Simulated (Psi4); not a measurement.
# DLPNO-MP2/cc-pVDZ (density fitting, density fitting for correlation, pno convergence loose, sweep point 1) run of BHCl2 (SMILES [H]B(Cl)Cl)

Aim: the energy change on altering one bond length of BHCl2 at DLPNO-MP2/cc-pVDZ (density fitting, density fitting for correlation, pno convergence loose, sweep point 1), from 2 runs. 

The results are computed with Psi4 1.11.

## 1. Starting point

BHCl2: 4 atoms, total charge 0, spin state singlet. As SMILES, `[H]B(Cl)Cl`. The shape is that of a GFN2-xTB optimisation.

Bond lengths: B1–Cl2 1.701 Å, B1–Cl3 1.702 Å, B1–H4 1.173 Å. Angles: Cl2–B1–Cl3 120.2°, Cl2–B1–H4 119.9°, Cl3–B1–H4 119.9°.

## 2. The energy at DLPNO-MP2/cc-pVDZ (density fitting, density fitting for correlation, pno convergence loose, sweep point 1)

Input file run.py:

```python
import psi4

psi4.set_memory('1600 MB')
psi4.set_num_threads(1)
psi4.set_output_file('run.log', False)

molecule = psi4.geometry("""
B     -0.067270    -0.112350     0.001160
Cl     1.633390    -0.145760     0.012580
Cl    -0.893540     1.375320    -0.017490
H     -0.672580    -1.117210     0.003750
symmetry c1
""")

psi4.set_options({
    'reference': 'rhf',
    'puream': True,
    'scf_type': 'df',
    'num_frozen_docc': 11,
    'pno_convergence': 'loose',
})

e_tot, wfn = psi4.energy("dlpno-mp2/cc-pVDZ", return_wfn=True)
print(f'total energy {e_tot:.8f} hartree = {e_tot * 27.211386:.5f} eV')
```

Command:

```bash
$ python run.py
```

run.log:

```text
[...]
  Running in c1 symmetry.
[...]
  Nuclear repulsion =  114.167853199314848
[...]
  Multiplicity = 1
[...]
  Nalpha       = 20
  Nbeta        = 20
[...]
    Number of basis functions: 55
[...]
   @DF-RHF iter   1:  -944.33438163506980   -2.08090e-01   2.58753e-03 DIIS/ADIIS
[...]
    Orbital Energies [Eh]
    ---------------------
    Doubly Occupied:
       1A   -104.844745     2A   -104.844616     3A    -10.575009
       4A    -10.574858     5A     -8.042223     6A     -8.042070
       7A     -8.039746     8A     -8.039596     9A     -8.039159
      10A     -8.039011    11A     -7.717061    12A     -1.161990
      13A     -1.113376    14A     -0.710888    15A     -0.605566
      16A     -0.584838    17A     -0.528597    18A     -0.472784
      19A     -0.461883    20A     -0.461377
[...]
  @DF-RHF Final Energy:  -944.35019575078672
   => Energetics <=
    Nuclear Repulsion Energy =            114.1678531993148482
    One-Electron Energy =               -1531.2373092706222906
    Two-Electron Energy =                 472.7192603205207888
    Total Energy =                       -944.3501957507867246
[...]
 Multipole Moments:
 ------------------------------------------------------------------------------------
     Multipole            Electronic (a.u.)      Nuclear  (a.u.)        Total (a.u.)
 ------------------------------------------------------------------------------------
 L = 1.  Multiply by 2.5417464519 to convert [e a0] to [Debye]
 Dipole X            :          0.5538801           -0.6925400           -0.1386599
 Dipole Y            :          0.9160512           -1.1500130           -0.2339619
 Dipole Z            :         -0.0017022            0.0034074            0.0017052
 Magnitude           :                                                    0.2719699
[...]
  @LMP2 iter   4:  -0.353240155074 -4.305e-07  9.158e-07
[...]
```

On the terminal:

```text
total energy -944.70343613 hartree = -25706.68986 eV
```

It took 2.6 s on 1 thread of Intel Xeon Platinum 8375C at 2.90GHz (Ice Lake), shared host; peak memory 0.25 GiB.

## 3. The distorted shape, same level

Input file run.py:

```python
import psi4

psi4.set_memory(1600000000)
psi4.set_num_threads(1)
psi4.set_output_file('output.dat', False)

m = psi4.geometry("""
0 1
B      0.053785     0.088611     0.000642
Cl     1.754445     0.055201     0.012062
Cl    -0.772485     1.576281    -0.018008
H     -0.672580    -1.117210     0.003750
units angstrom
symmetry c1
""")

psi4.set_options({
    'basis': 'cc-pVDZ',
    'puream': True,
    'scf_type': 'df',
    'num_frozen_docc': 11,
    'pno_convergence': 'loose',
})

e = psi4.energy('dlpno-mp2', molecule=m)
print('E =', round(e, 9))
```

Command:

```bash
$ python run.py
```

output.dat:

```text
[...]
  Running in c1 symmetry.
[...]
  Nuclear repulsion =  113.276910882164159
[...]
  Multiplicity = 1
[...]
  Nalpha       = 20
  Nbeta        = 20
[...]
    Number of basis functions: 55
[...]
   @DF-RHF iter   1:  -944.31589523471371   -2.58194e-01   2.78475e-03 DIIS/ADIIS
[...]
    Orbital Energies [Eh]
    ---------------------
    Doubly Occupied:
       1A   -104.850211     2A   -104.850080     3A    -10.580318
       4A    -10.580165     5A     -8.047538     6A     -8.047383
       7A     -8.045009     8A     -8.044857     9A     -8.044435
      10A     -8.044285    11A     -7.739445    12A     -1.166488
      13A     -1.118151    14A     -0.697076    15A     -0.589703
      16A     -0.582167    17A     -0.532915    18A     -0.476846
      19A     -0.465234    20A     -0.446734
[...]
  @DF-RHF Final Energy:  -944.33314955302683
   => Energetics <=
    Nuclear Repulsion Energy =            113.2769108821641595
    One-Electron Energy =               -1529.3220414729205459
    Two-Electron Energy =                 471.7119810377295721
    Total Energy =                       -944.3331495530267148
[...]
 Multipole Moments:
 ------------------------------------------------------------------------------------
     Multipole            Electronic (a.u.)      Nuclear  (a.u.)        Total (a.u.)
 ------------------------------------------------------------------------------------
 L = 1.  Multiply by 2.5417464519 to convert [e a0] to [Debye]
 Dipole X            :          0.7461960           -0.8087750           -0.0625790
 Dipole Y            :          1.2354081           -1.3429724           -0.1075644
 Dipole Z            :         -0.0026870            0.0039048            0.0012178
 Magnitude           :                                                    0.1244496
[...]
  @LMP2 iter   4:  -0.355759471597 -4.387e-07  9.058e-07
[...]
```

The script printed:

```text
E = -944.688909199
```

Wall time 2.7 s (1 thread of Intel Xeon Platinum 8375C at 2.90GHz (Ice Lake), shared host); peak memory 0.26 GiB.

## 4. Outcome

Level: DLPNO-MP2/cc-pVDZ (density fitting, density fitting for correlation, pno convergence loose, sweep point 1), 11 core orbitals frozen.

| quantity | value |
| --- | --- |
| first shape: total energy | -944.70344 Eh |
| first shape: HOMO energy (Hartree–Fock orbitals) | -12.55 eV |
| first shape: LUMO energy (Hartree–Fock orbitals) | 2.31 eV |
| first shape: HOMO–LUMO gap (Hartree–Fock orbitals) | 14.87 eV |
| first shape: correlation energy (11 core orbitals frozen) | -353.2 mEh |
| distorted shape: total energy | -944.68891 Eh |
| distorted shape: HOMO energy (Hartree–Fock orbitals) | -12.16 eV |
| distorted shape: LUMO energy (Hartree–Fock orbitals) | 2.25 eV |
| distorted shape: HOMO–LUMO gap (Hartree–Fock orbitals) | 14.40 eV |
| distorted shape: correlation energy (11 core orbitals frozen) | -355.8 mEh |
| energy change with the B1–H4 bond stretched from 1.173 to 1.408 Å | 0.395 eV |

**Reading.** With the B1–H4 bond stretched from 1.173 to 1.408 Å the energy rises by 0.40 eV (38.1 kJ/mol). The first shape isn't relaxed at this level, so the change isn't measured from a minimum.
